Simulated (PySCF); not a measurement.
CHCl₃, triplet, at the geometry of the source list (a higher spin typed on purpose: for a closed-shell molecule this is an excited state).

The PySCF input:
```python
from pyscf import gto, scf, mp

mol = gto.M(
    atom='''
Cl   -0.80000000    1.48110000   -0.43510000
C     0.00290000    0.00110000    0.11580000
Cl   -0.90250000   -1.42970000   -0.40560000
Cl    1.66890000   -0.06370000   -0.48340000
H     0.03060000    0.01120000    1.20840000
''',
    basis='def2-sv(p)',
    spin=2,
    verbose=4,
)

mf = scf.UHF(mol)
mf.kernel()

pt = mp.MP2(mf, frozen=16)
pt.kernel()
print('E(MP2) = %.10f' % pt.e_tot)
```

What does this run give for the total energy, SCF-reference dipole moment, MP2 correlation energy, number of basis functions, SCF-reference <S^2>?


| Item | Result |
|---|---|
| total energy | -1416.7002 Eh |
| SCF-reference dipole moment | 1.63 D |
| MP2 correlation energy | -0.5627 Eh |
| number of basis functions | 70 |
| SCF-reference <S^2> | 2.040 |

These values belong to the state on which the SCF converged, which isn't shown to be the lowest.
